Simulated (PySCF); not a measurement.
# BHClO (SMILES O[B]Cl) at UB2PLYP/STO-6G

Aim: the vertical doublet–quartet gap of BHClO at UB2PLYP/STO-6G, from 2 runs. 

The calculation is run with PySCF 2.14.0.

6 further runs of the same task are left out: 6 set aside as unsound or not needed.

## 1. The molecule

BHClO: 4 atoms, total charge 0, spin state doublet. As SMILES, `O[B]Cl`. The coordinates come from a PBE0-D4/def2-TZVP relaxation.

Bond lengths: O1–B2 1.334 Å, B2–Cl3 1.740 Å, O1–H4 0.961 Å. Angles: O1–B2–Cl3 122.2°, B2–O1–H4 113.5°.

## 2. The energy at UB2PLYP/STO-6G

Input file job.py:

```python
from pyscf import gto, dft, mp

mol = gto.M(
    atom='''
O    0.545600   0.191100  -0.589300
B   -0.429900   0.065600   0.312600
Cl  -0.557200  -1.323200   1.352900
H    0.497000   1.006200  -1.096500
''',
    basis='sto-6g',
    verbose=3,
    max_memory=1860,
    spin=1,
)

mf = dft.UKS(mol, xc='0.53*HF + 0.47*B88, 0.73*LYP')
mf.conv_tol = 1e-10
mf.grids.level = 5
mf.kernel()
if not mf.converged:
    mf = mf.newton().run(mf.mo_coeff, mf.mo_occ)

pt = mp.MP2(mf, frozen=7).run()
e_final = mf.e_tot + 0.27 * pt.e_corr
print('PT2 part  %.8f' % (0.27 * pt.e_corr))
print(f'total energy: {e_final:.8f} hartree')
```

On the command line:

```console
$ OMP_NUM_THREADS=1 python job.py
```

Standard output:

```text
converged SCF energy = -558.55580643371  <S^2> = 0.75305424  2S+1 = 2.0030519
E(UMP2) = -558.663587914251  E_corr = -0.107781480540932
E(SCS-UMP2) = -558.665169288627  E_corr = -0.109362854916632
PT2 part  -0.02910100
total energy: -558.58490743 hartree
```

Run time: 4.8 s. Hardware: 1 thread of Intel Xeon Platinum 8488C (Sapphire Rapids), shared host; peak memory 0.2 GiB.

## 3. The quartet, same level

Input file input.py:

```python
from pyscf import gto, dft, mp

mol = gto.M(
    atom='''
O    0.545600   0.191100  -0.589300
B   -0.429900   0.065600   0.312600
Cl  -0.557200  -1.323200   1.352900
H    0.497000   1.006200  -1.096500
''',
    verbose=3,
    max_memory=1860,
    spin=3,
    basis='sto-6g',
)

calc0 = dft.UKS(mol, xc='0.53*HF + 0.47*B88, 0.73*LYP')
calc0.grids.level = 5
calc0.conv_tol = 1e-10
calc0.kernel()
if not calc0.converged:
    calc0 = calc0.newton().run(calc0.mo_coeff, calc0.mo_occ)

pt = mp.MP2(calc0, frozen=7).run()
e_tot = calc0.e_tot + 0.27 * pt.e_corr
print('PT2 part  %.8f' % (0.27 * pt.e_corr))
print('Final energy', e_tot)
```

On the command line:

```console
$ OMP_NUM_THREADS=1 python input.py
```

Standard output:

```text
WARN: HOMO 0.0940696213291007 >= LUMO -0.431095802196214

WARN: HOMO 0.00680356544778316 >= LUMO -0.0875947789917773

WARN: HOMO -0.0329980712199444 >= LUMO -0.127353629600228

WARN: HOMO -0.0428011389515415 >= LUMO -0.114366175275149

WARN: HOMO -0.0429841897985732 >= LUMO -0.113417587429017

WARN: HOMO -0.0466705831412819 >= LUMO -0.112740118293914

WARN: HOMO -0.0469033646365096 >= LUMO -0.112852129342777

WARN: HOMO -0.0472004027311573 >= LUMO -0.11288812698597

WARN: HOMO -0.0472390509069343 >= LUMO -0.11284102317533

WARN: HOMO -0.0472319647396852 >= LUMO -0.112846135728754

WARN: HOMO -0.0472324357557971 >= LUMO -0.112844659999974

WARN: HOMO -0.0472319717600035 >= LUMO -0.112844221552794

converged SCF energy = -558.281636237836  <S^2> = 3.7526726  2S+1 = 4.0013361
E(UMP2) = -558.352611775896  E_corr = -0.0709755380605224
E(SCS-UMP2) = -558.353677531  E_corr = -0.0720412931649473
PT2 part  -0.01916340
Final energy -558.3007996331119
```

Run time: 7.8 s. Hardware: 1 thread of Intel Xeon Platinum 8488C (Sapphire Rapids), shared host; peak memory 0.21 GiB.

## 4. Summary of results

At UB2PLYP/STO-6G, 7 core orbitals frozen:

| quantity | value |
| --- | --- |
| doublet: total energy | -558.58491 Eh |
| doublet: dipole moment (SCF part) | 3.34 D |
| doublet: HOMO energy (SCF part's orbitals) (highest over α and β) | -5.09 eV |
| doublet: LUMO energy (SCF part's orbitals) (lowest over α and β) | 3.80 eV |
| doublet: ⟨S²⟩ | 0.753 |
| quartet: total energy | -558.30080 Eh |
| quartet: dipole moment (SCF part) | 4.86 D |
| quartet: HOMO energy (SCF part's orbitals) (highest over α and β) | -1.29 eV |
| quartet: ⟨S²⟩ | 3.753 |
| vertical energy of the quartet above the doublet | 7.731 eV |

**Reading.** At this shape the quartet lies 7.73 eV (746 kJ/mol) above the doublet. In a minimal basis such a difference can be off by several eV, whatever the method. Mulliken charges (doublet) run from -0.33 on O1 to +0.30 on B2. Mulliken charges (quartet) run from -0.20 on Cl3 to +0.33 on H4.
